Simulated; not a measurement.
# Smallest direct gap on the k points sampled of zinc-blende ZnTe at several levels of theory

No measured gap is used here.

```json
[
 {"level (code)": "LDA+SOC", "value (eV)": "?", "cell (Å³/atom)": "28.22"},
 {"level (code)": "RPBE", "value (eV)": "1.42", "cell (Å³/atom)": "28.22"},
 {"level (code)": "PBE-D3(BJ)", "value (eV)": "1.29", "cell (Å³/atom)": "28.15"},
 {"level (code)": "PBEsol-D3(BJ)", "value (eV)": "1.42", "cell (Å³/atom)": "26.89"},
 {"level (code)": "r²SCAN+SOC", "value (eV)": "1.58", "cell (Å³/atom)": "28.22"},
 {"level (code)": "HSE06+SOC", "value (eV)": "1.99", "cell (Å³/atom)": "28.22"},
 {"level (code)": "r²SCAN50", "value (eV)": "?", "cell (Å³/atom)": "28.40"},
 {"level (code)": "r²SCANh", "value (eV)": "2.34", "cell (Å³/atom)": "28.53"},
 {"level (code)": "Hartree–Fock", "value (eV)": "?", "cell (Å³/atom)": "28.22"}
]
```

Q: What belongs in the gaps?

A: 
- LDA+SOC, value (eV): 0.76
- r²SCAN50, value (eV): 4.66
- Hartree–Fock, value (eV): 8.48

At these levels the smallest gap is indirect and lower: Hartree–Fock 8.21 eV. Computed values are for a static lattice. Spin–orbit coupling is included only where a level's name says +SOC; with heavier elements it mostly lowers gaps and can invert bands.  Values are at the measured cell; PBE-D3(BJ) at the level's own equilibrium cell; PBEsol-D3(BJ) at the level's own equilibrium cell; r²SCAN50 at the level's own equilibrium cell; r²SCANh at the level's own relaxed cell. Cutoffs and k meshes differ between the levels. The program's density-functional and Hartree–Fock values are scalar-relativistic unless marked +SOC, with PAW data made under PBE.
